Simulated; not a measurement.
Species: SiCl₃, charge 0, doublet. SiCl3 (SMILES [Si](Cl)(Cl)Cl, doublet).
B3LYP-D3(BJ)/def2-TZVP minimum from the program:
```
Si
Cl 1 2.0584
Cl 1 2.0584 2 109.38
Cl 1 2.0584 2 109.38 3 -119.78
```
Charge 0, spin multiplicity 2.

Quantity: enthalpy of formation at 298 K (by atomisation, with harmonic B3LYP-D3(BJ) thermal terms and the atoms' measured values of the G2/97 table; no spin-orbit terms), in kcal/mol. Open shells are spin-unrestricted; no spin-orbit coupling. Cores are frozen in correlated methods. Rows without X2C or -DK are non-relativistic. CBS(X,Y): correlation extrapolated as X^-3, Hartree-Fock from the larger set. A bracket is a step between two methods taken in the basis named. Functionals run without relativity, which enters their misses. Double hybrids freeze cores in their MP2 part. '+ core + X2C': CCSD(T) terms for core correlation (cc-pwCVTZ, 1s frozen past Ne) and scalar relativity (cc-pVTZ-DK).

```
level                                                                                 program  enthalpy of formation at 298 K (kcal/mol)  difference against the last row
------------------------------------------------------------------------------------  -------  -----------------------------------------  -------------------------------
r2SCAN/def2-TZVPD                                                                     unnamed                                      -88.3                             -6.8
B2GP-PLYP/def2-TZVPD                                                                  unnamed                                      -73.6                              7.9
MP2/cc-pV(T+d)Z                                                                       unnamed                                      -82.9                             -1.4
CCSD(T)/CBS(cc-pV(T+d)Z,cc-pV(Q+d)Z) + core + X2C                                     unnamed                                      -81.0                              0.5
CCSDT(Q)/cc-pV(D+d)Z                                                                  unnamed                                      -42.9                             38.6
CCSD(T)/CBS(cc-pV(T+d)Z,cc-pV(Q+d)Z) + [CCSDT(Q) - CCSD(T)]/cc-pV(D+d)Z + core + X2C  unnamed                                      -81.5                              0.0
```
